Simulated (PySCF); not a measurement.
**CH5MgN (MgMe(NH2)) at MN12-SX-D4/6-31G(d,p) (density fitting, Cartesian functions, max memory mb 1860)**

Aim: the vertical ionisation energy of CH5MgN (MgMe(NH2)) at MN12-SX-D4/6-31G** (density fitting, Cartesian functions, max memory mb 1860), from 2 runs. Input form: a Python script.

The calculation is run with PySCF 2.14.0.

### Step 1. The structure to begin with

CH5MgN: 8 atoms, total charge 0, spin state singlet. As SMILES, `[CH3][Mg][NH2]`. Geometry: a GFN1-xTB relaxation, a rough one for these elements and not checked as a minimum.

Bond lengths: Mg1–C2 2.088 Å, Mg1–N6 1.921 Å, C2–H3 1.088 Å, C2–H4 1.093 Å, C2–H5 1.091 Å, N6–H7 1.016 Å, N6–H8 1.014 Å. Angles: C2–Mg1–N6 148.3°, Mg1–C2–H3 115.4°, Mg1–C2–H4 106.1°, Mg1–C2–H5 109.3°, Mg1–N6–H7 110.7°, Mg1–N6–H8 114.8°, H3–C2–H4 108.6°, H3–C2–H5 108.6°, H4–C2–H5 108.6°, H7–N6–H8 105.4°.

### Step 2. Energy and gradient at MN12-SX-D4/6-31G(d,p) (density fitting, Cartesian functions, max memory mb 1860)

File calc.py:

```python
# MgMe(NH2)
from pyscf import gto, dft

mol = gto.M(
    atom='''
Mg    -0.267151     0.751280    -0.678638
C     -0.013152     0.083961     3.201725
H      0.186970     1.760922     4.375302
H      1.648956    -1.111102     3.469669
H     -1.679683    -0.958356     3.823918
N     -0.030954    -0.553973    -4.058697
H      1.594589     0.028157    -4.898000
H     -1.439574    -0.000907    -5.235278
''',
    max_memory=1860,
    cart=True,
    basis='6-31g**',
    charge=0,
    unit='bohr',
    verbose=3,
)

mf = dft.RKS(mol)
mf.xc = 'mn12-sx'
mf = mf.density_fit()
mf.disp = 'd4'
mf.kernel()

e_final = mf.e_tot
print('E(%s) = %.9f' % ('MN12-SX', e_final))
grad = mf.nuc_grad_method().kernel()
dip = mf.dip_moment()
pop, q = mf.mulliken_pop()
```

Run with:

```console
$ OMP_NUM_THREADS=1 python calc.py
```

The log of the run:

```text
WARN: Even tempered Gaussians are generated as DF auxbasis for  Mg

WARN: Even tempered Gaussians are generated as DF auxbasis for  Mg

converged SCF energy = -295.804302704118
E(MN12-SX) = -295.804302704
--------------- DFRKS gradients ---------------
         x                y                z
0 Mg    -0.0008868511     0.0089887650    -0.0079086696
1 C     0.0015105359    -0.0071877705     0.0108485710
2 H    -0.0006844122    -0.0026882156    -0.0051151338
3 H    -0.0023291834     0.0028803811    -0.0031744786
4 H     0.0022904019     0.0029288678    -0.0034815933
5 N     0.0013741226    -0.0080994300    -0.0070204147
6 H    -0.0041409181     0.0016872725     0.0078428833
7 H     0.0028794162     0.0015363092     0.0080837916
----------------------------------------------
Dipole moment(X, Y, Z, Debye): -0.37340,  2.63814, -0.59734
 ** Mulliken pop  **
pop of  0 Mg 1s           1.99935
pop of  0 Mg 2s           1.99243
pop of  0 Mg 3s           0.43139
pop of  0 Mg 4s           0.11738
pop of  0 Mg 2px          1.98718
pop of  0 Mg 2py          1.98778
pop of  0 Mg 2pz          1.99157
pop of  0 Mg 3px          0.03905
pop of  0 Mg 3py          0.08609
pop of  0 Mg 3pz          0.34003
pop of  0 Mg 4px          0.01614
pop of  0 Mg 4py          0.08371
pop of  0 Mg 4pz          0.00956
pop of  0 Mg 3dxx        -0.00165
pop of  0 Mg 3dxy         0.00145
pop of  0 Mg 3dxz         0.03144
pop of  0 Mg 3dyy        -0.01126
pop of  0 Mg 3dyz         0.06333
pop of  0 Mg 3dzz         0.11256
pop of  1  C 1s           1.99621
pop of  1  C 2s           0.64660
pop of  1  C 3s           0.70439
pop of  1  C 2px          0.64869
pop of  1  C 2py          0.65372
pop of  1  C 2pz          0.70906
pop of  1  C 3px          0.36519
pop of  1  C 3py          0.37538
pop of  1  C 3pz          0.56862
pop of  1  C 3dxx         0.00162
pop of  1  C 3dxy         0.00614
pop of  1  C 3dxz         0.00132
pop of  1  C 3dyy        -0.00062
pop of  1  C 3dyz         0.00395
pop of  1  C 3dzz        -0.00233
pop of  2  H 1s           0.52032
pop of  2  H 2s           0.35292
pop of  2  H 2px          0.00248
pop of  2  H 2py          0.00558
pop of  2  H 2pz          0.00506
pop of  3  H 1s           0.51719
pop of  3  H 2s           0.34989
pop of  3  H 2px          0.00509
pop of  3  H 2py          0.00386
pop of  3  H 2pz          0.00417
pop of  4  H 1s           0.51788
pop of  4  H 2s           0.35022
pop of  4  H 2px          0.00525
pop of  4  H 2py          0.00354
pop of  4  H 2pz          0.00435
pop of  5  N 1s           1.99423
pop of  5  N 2s           0.77840
pop of  5  N 3s           0.96241
pop of  5  N 2px          0.71125
pop of  5  N 2py          0.85838
pop of  5  N 2pz          0.82258
pop of  5  N 3px          0.43190
pop of  5  N 3py          0.79389
pop of  5  N 3pz          0.57171
pop of  5  N 3dxx        -0.00332
pop of  5  N 3dxy         0.00468
pop of  5  N 3dxz         0.00648
pop of  5  N 3dyy        -0.01669
pop of  5  N 3dyz         0.00279
pop of  5  N 3dzz         0.00262
pop of  6  H 1s           0.49823
pop of  6  H 2s           0.21400
pop of  6  H 2px          0.00941
pop of  6  H 2py          0.00889
pop of  6  H 2pz          0.00747
pop of  7  H 1s           0.49886
pop of  7  H 2s           0.21271
pop of  7  H 2px          0.00853
pop of  7  H 2py          0.00881
pop of  7  H 2pz          0.00845
 ** Mulliken atomic charges  **
charge of    0Mg =      0.72243
charge of    1C =     -0.67795
charge of    2H =      0.11365
charge of    3H =      0.11980
charge of    4H =      0.11876
charge of    5N =     -0.92133
charge of    6H =      0.26200
charge of    7H =      0.26265
```

It took 15 s on 1 thread of Arm Neoverse V1, shared host; peak memory 0.73 GiB.

### Step 3. The doublet cation, same level

File job.py:

```python
from pyscf import gto, dft

mol = gto.M(
    atom='''
Mg    -0.267151     0.751280    -0.678638
C     -0.013152     0.083961     3.201725
H      0.186970     1.760922     4.375302
H      1.648956    -1.111102     3.469669
H     -1.679683    -0.958356     3.823918
N     -0.030954    -0.553973    -4.058697
H      1.594589     0.028157    -4.898000
H     -1.439574    -0.000907    -5.235278
''',
    max_memory=1860,
    verbose=3,
    spin=1,
    charge=1,
    basis='6-31g**',
    unit='bohr',
    cart=True,
)

mf = dft.UKS(mol)
mf.xc = 'mn12-sx'
mf = mf.density_fit()
mf.disp = 'd4'
mf.kernel()
if not mf.converged:
    mf = mf.newton().run(mf.mo_coeff, mf.mo_occ)

e_tot = mf.e_tot
print('E = %.10f Eh' % e_tot)
grad = mf.nuc_grad_method().kernel()
dip = mf.dip_moment()
pop, q = mf.mulliken_pop()
```

Run with:

```console
$ OMP_NUM_THREADS=1 python job.py
```

The log of the run:

```text
WARN: Even tempered Gaussians are generated as DF auxbasis for  Mg

WARN: Even tempered Gaussians are generated as DF auxbasis for  Mg

SCF not converged.
SCF energy = -295.495416333108 after 50 cycles  <S^2> = 0.77185593  2S+1 = 2.0217378
converged SCF energy = -295.495416349704  <S^2> = 0.77185396  2S+1 = 2.0217358
E = -295.4954163497 Eh
--------------- SecondOrderDFUKS gradients ---------------
         x                y                z
0 Mg     0.0029789907     0.0011885425    -0.0206793050
1 C    -0.0022738656     0.0017600922    -0.0231608796
2 H    -0.0001410245    -0.0082569038     0.0025454627
3 H    -0.0054999540     0.0024097841     0.0067099396
4 H     0.0074052941     0.0019846890     0.0058344405
5 N    -0.0005144879    -0.0072193825     0.0029073774
6 H    -0.0102890583     0.0044683776     0.0124853172
7 H     0.0083559311     0.0036996907     0.0134468899
----------------------------------------------

WARN: System has nonzero charge 1; the dipole moment is origin-dependent.
Location of origin: [0. 0. 0.]

Dipole moment(X, Y, Z, Debye): -0.56703,  2.77367, -3.27238
 ** Mulliken pop       alpha | beta **
pop of  0 Mg 1s        0.99967 | 0.99968
pop of  0 Mg 2s        0.99643 | 0.99653
pop of  0 Mg 3s        0.21277 | 0.29323
pop of  0 Mg 4s        0.02282 | 0.03755
pop of  0 Mg 2px       0.99456 | 0.99397
pop of  0 Mg 2py       0.99478 | 0.99421
pop of  0 Mg 2pz       0.99606 | 0.99353
pop of  0 Mg 3px       0.01849 | 0.01977
pop of  0 Mg 3py       0.02782 | 0.03419
pop of  0 Mg 3pz       0.15665 | 0.07347
pop of  0 Mg 4px       0.00268 | 0.00307
pop of  0 Mg 4py       0.01006 | 0.01590
pop of  0 Mg 4pz      -0.00194 | -0.00259
pop of  0 Mg 3dxx     -0.01270 | -0.01516
pop of  0 Mg 3dxy      0.00074 | 0.00089
pop of  0 Mg 3dxz      0.01662 | 0.01488
pop of  0 Mg 3dyy     -0.01626 | -0.02123
pop of  0 Mg 3dyz      0.02752 | 0.02844
pop of  0 Mg 3dzz      0.08347 | 0.05344
pop of  1  C 1s        0.99811 | 0.99816
pop of  1  C 2s        0.34002 | 0.33019
pop of  1  C 3s        0.37498 | 0.35465
pop of  1  C 2px       0.35802 | 0.34435
pop of  1  C 2py       0.36227 | 0.33452
pop of  1  C 2pz       0.39390 | 0.20371
pop of  1  C 3px       0.20686 | 0.19434
pop of  1  C 3py       0.21262 | 0.19459
pop of  1  C 3pz       0.25579 | 0.14789
pop of  1  C 3dxx      0.00049 | -0.00021
pop of  1  C 3dxy      0.00301 | 0.00323
pop of  1  C 3dxz      0.00027 | 0.00066
pop of  1  C 3dyy     -0.00023 | -0.00156
pop of  1  C 3dyz      0.00136 | 0.00204
pop of  1  C 3dzz      0.00260 | -0.00548
pop of  2  H 1s        0.25230 | 0.25691
pop of  2  H 2s        0.12489 | 0.13659
pop of  2  H 2px       0.00124 | 0.00117
pop of  2  H 2py       0.00291 | 0.00247
pop of  2  H 2pz       0.00252 | 0.00215
pop of  3  H 1s        0.25325 | 0.25408
pop of  3  H 2s        0.12683 | 0.13705
pop of  3  H 2px       0.00266 | 0.00257
pop of  3  H 2py       0.00197 | 0.00198
pop of  3  H 2pz       0.00208 | 0.00133
pop of  4  H 1s        0.25280 | 0.25451
pop of  4  H 2s        0.12517 | 0.13571
pop of  4  H 2px       0.00275 | 0.00248
pop of  4  H 2py       0.00181 | 0.00179
pop of  4  H 2pz       0.00215 | 0.00159
pop of  5  N 1s        0.99717 | 0.99726
pop of  5  N 2s        0.41286 | 0.39644
pop of  5  N 3s        0.48662 | 0.49389
pop of  5  N 2px       0.40195 | 0.38465
pop of  5  N 2py       0.50921 | 0.19090
pop of  5  N 2pz       0.46220 | 0.40636
pop of  5  N 3px       0.24205 | 0.23185
pop of  5  N 3py       0.38620 | 0.18059
pop of  5  N 3pz       0.29344 | 0.26765
pop of  5  N 3dxx     -0.00301 | -0.00134
pop of  5  N 3dxy      0.00239 | 0.00254
pop of  5  N 3dxz      0.00372 | 0.00286
pop of  5  N 3dyy     -0.00145 | -0.01533
pop of  5  N 3dyz      0.00138 | 0.00160
pop of  5  N 3dzz      0.00190 | 0.00050
pop of  6  H 1s        0.23543 | 0.24749
pop of  6  H 2s        0.05592 | 0.06859
pop of  6  H 2px       0.00511 | 0.00488
pop of  6  H 2py       0.00420 | 0.00218
pop of  6  H 2pz       0.00374 | 0.00342
pop of  7  H 1s        0.23534 | 0.24741
pop of  7  H 2s        0.05494 | 0.06788
pop of  7  H 2px       0.00456 | 0.00444
pop of  7  H 2py       0.00416 | 0.00213
pop of  7  H 2pz       0.00435 | 0.00392
In total            15.00000 | 14.00000
 ** Mulliken atomic charges   ( Nelec_alpha | Nelec_beta ) **
charge of  0Mg =      0.95600  (     5.53023      5.51377 )
charge of  1C =     -0.61118  (     3.51009      3.10109 )
charge of  2H =      0.21685  (     0.38385      0.39929 )
charge of  3H =      0.21620  (     0.38679      0.39701 )
charge of  4H =      0.21924  (     0.38468      0.39608 )
charge of  5N =     -0.73704  (     4.19662      3.54042 )
charge of  6H =      0.36905  (     0.30439      0.32656 )
charge of  7H =      0.37088  (     0.30335      0.32578 )
```

Run time: 44 s. Hardware: 1 thread of Arm Neoverse V1, shared host; peak memory 0.75 GiB.

### Step 4. Results

Level: MN12-SX-D4/6-31G** (density fitting, Cartesian functions, max memory mb 1860).

```
                                          quantity          value
                      singlet CH5MgN: total energy  -295.80430 Eh
                     singlet CH5MgN: dipole moment         2.73 D
                       singlet CH5MgN: HOMO energy       -5.84 eV
                       singlet CH5MgN: LUMO energy       -1.73 eV
                     singlet CH5MgN: HOMO–LUMO gap        4.11 eV
                 singlet CH5MgN: dispersion energy   -1.70 kJ/mol
          singlet CH5MgN: largest force on an atom     0.674 eV/Å
                      doublet cation: total energy  -295.49542 Eh
doublet cation: HOMO energy (highest over α and β)      -11.85 eV
 doublet cation: LUMO energy (lowest over α and β)      -10.97 eV
                 doublet cation: dispersion energy   -1.34 kJ/mol
                              doublet cation: ⟨S²⟩          0.772
          doublet cation: largest force on an atom     1.200 eV/Å
vertical ionisation energy (to the doublet cation)       8.405 eV
```

Removing an electron at fixed nuclei costs 8.41 eV (194 kcal/mol). The largest force (singlet CH5MgN) is 0.67 eV/Å: the shape isn't a stationary point for this species at this level. −ε(HOMO) before ionisation, 5.84 eV, is 2.57 eV below this ionisation energy.
